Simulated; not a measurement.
Stretching the Cl1–Cl2 bond in Cl2 (multiplicity 1 held). Energies count from the point at 2.013 Å.


Signs of static correlation in cc-pV(T+d)Z, from runs.

```json
[
 {"R (Å)": "1.611", "T1 of restricted CCSD": "0.008", "⟨S²⟩ of UHF": "0.000", "largest double amplitude of restricted CCSD": "0.036"},
 {"R (Å)": "1.812", "T1 of restricted CCSD": "0.008", "⟨S²⟩ of UHF": "0.000", "largest double amplitude of restricted CCSD": "0.058"},
 {"R (Å)": "2.013", "T1 of restricted CCSD": "0.008", "⟨S²⟩ of UHF": "0.000", "largest double amplitude of restricted CCSD": "0.097"},
 {"R (Å)": "2.215", "T1 of restricted CCSD": "0.009", "⟨S²⟩ of UHF": "0.162", "largest double amplitude of restricted CCSD": "0.145"},
 {"R (Å)": "2.416", "T1 of restricted CCSD": "0.011", "⟨S²⟩ of UHF": "(withheld)", "largest double amplitude of restricted CCSD": "0.202"},
 {"R (Å)": "2.718", "T1 of restricted CCSD": "0.014", "⟨S²⟩ of UHF": "0.880", "largest double amplitude of restricted CCSD": "0.300"},
 {"R (Å)": "3.020", "T1 of restricted CCSD": "0.018", "⟨S²⟩ of UHF": "0.973", "largest double amplitude of restricted CCSD": "(withheld)"},
 {"R (Å)": "3.524", "T1 of restricted CCSD": "0.022", "⟨S²⟩ of UHF": "1.016", "largest double amplitude of restricted CCSD": "0.556"},
 {"R (Å)": "4.027", "T1 of restricted CCSD": "0.024", "⟨S²⟩ of UHF": "1.020", "largest double amplitude of restricted CCSD": "0.655"},
 {"R (Å)": "4.631", "T1 of restricted CCSD": "0.023", "⟨S²⟩ of UHF": "1.020", "largest double amplitude of restricted CCSD": "0.715"},
 {"R (Å)": "5.436", "T1 of restricted CCSD": "0.022", "⟨S²⟩ of UHF": "1.020", "largest double amplitude of restricted CCSD": "0.749"},
 {"R (Å)": "6.443", "T1 of restricted CCSD": "0.021", "⟨S²⟩ of UHF": "1.020", "largest double amplitude of restricted CCSD": "0.765"},
 {"R (Å)": "8.054", "T1 of restricted CCSD": "0.021", "⟨S²⟩ of UHF": "1.020", "largest double amplitude of restricted CCSD": "0.775"}
]
```

Some entries are withheld; supply them.


- 2.416, ⟨S²⟩ of UHF: 0.618
- 3.020, largest double amplitude of restricted CCSD: 0.404

Doubts at one or more of the structures used: a restricted determinant that unrestricted orbitals would lower (R-CCSD(T)/cc-pV(T+d)Z); other coupled-cluster roots lie near (R-CCSD(T)/cc-pV(T+d)Z); a spin-contaminated determinant (U-CCSD(T)/cc-pV(T+d)Z); T1 above 0.05 (U-CCSD(T)/cc-pV(T+d)Z); the program's own flag: other amplitudes (U-CCSD(T)/cc-pV(T+d)Z).
